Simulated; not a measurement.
Job for the program: R-CCSD(T)/aug-cc-pV(D+d)Z on C2H4 (SMILES C=C) with ghost functions, monomers drawn apart or pushed together. Files ending in .json are basis or fitting sets from the Basis Set Exchange.

Input:
```yaml
crystal:
  periodic: [false, false, false]
  atoms:
    - {symbol: C, position_ang: [0.30846288, -0.49952776, 3.17382801]}
    - {symbol: C, position_ang: [-0.15026428, 0.74005615, 3.08442617]}
    - {symbol: H, position_ang: [1.34584144, -0.73841872, 2.97351876]}
    - {symbol: H, position_ang: [-0.33502187, -1.32694112, 3.44676762]}
    - {symbol: H, position_ang: [-1.18847068, 0.97885507, 3.28022901]}
    - {symbol: H, position_ang: [0.49275250, 1.56640027, 2.80702746]}
basis:
  gaussian:
    orbitals: aug-cc-pV_D+d_Z.json
    ghost_atoms:
      - {symbol: Si, position_ang: [-0.12315732, -0.18564680, -0.10546491]}
      - {symbol: H, position_ang: [-1.16259986, 0.76680909, 0.34192555]}
      - {symbol: H, position_ang: [-0.18361018, -0.31357874, -1.58152181]}
      - {symbol: H, position_ang: [-0.35964253, -1.51124081, 0.50651735]}
      - {symbol: H, position_ang: [1.21492303, 0.31392981, 0.27995126]}
magnetization: {spin_polarized: false}
correlation: {method: ccsd_t, electrons: outside_noble_gas}
scf: {lower_state_search: off}
```

It printed:

```
WARN dft: RAYON_NUM_THREADS=1 ignored (pool sized by the plan → 1); use --threads N
Functional definition: HF
these checks for a lower state are left out or cut short: stability, starts, cluster_reference, orbital_swaps, neighbouring_geometries, increment
integrals: 0.38 GiB planned
1319 factors; integrals over basis functions are off by at most 1.9e-3 eV
mean field: 0.32 GiB planned
mean field evaluation 1: about -2121.8883 eV, gradient 2.6e1 eV
mean field evaluation 2: about -2121.8884 eV, gradient 2.6e1 eV
mean field evaluation 4: about -2123.6714 eV, gradient 1.9e0 eV
mean field evaluation 8: about -2123.6854 eV, gradient 9.1e-5 eV
mean field -2123.68538032 eV, -78.0439982412 hartree, gradient 1.3e-6 eV, S^2 0.000000; 0 other end points of the search recorded, 0 dependent functions left out
2 core orbitals not correlated
reference -2123.68538032 eV, -78.0439982412 hartree; 6, 6 occupied and 142, 142 virtual orbitals, 1319 factors
second order -7.75890230 eV of doubles, -0.00000000 eV of singles
coupled cluster: 1.09 GiB planned
cycle   1  -8.26175254 eV  change   -5.0e-1 eV  update   6.0e-2
cycle   2  -8.51377518 eV  change   -2.5e-1 eV  update   2.1e-2
cycle   3  -8.54945186 eV  change   -3.6e-2 eV  update   8.0e-3
cycle   4  -8.55027723 eV  change   -8.3e-4 eV  update   2.5e-3
cycle   5  -8.55038117 eV  change   -1.0e-4 eV  update   5.8e-4
cycle   6  -8.55039044 eV  change   -9.3e-6 eV  update   1.7e-4
cycle   7  -8.55040108 eV  change   -1.1e-5 eV  update   4.0e-5
cycle   8  -8.55041065 eV  change   -9.6e-6 eV  update   1.2e-5
perturbative correction -0.30391937 eV, -0.0111688308 hartree
Total energy: -2132.53971034 eV, -78.3693888677 hartree
Checks for a lower state left out: stability, starts, cluster_reference, orbital_swaps, neighbouring_geometries, increment
```

Self-consistency was reached.

Cost: around 16 core-seconds (rough).
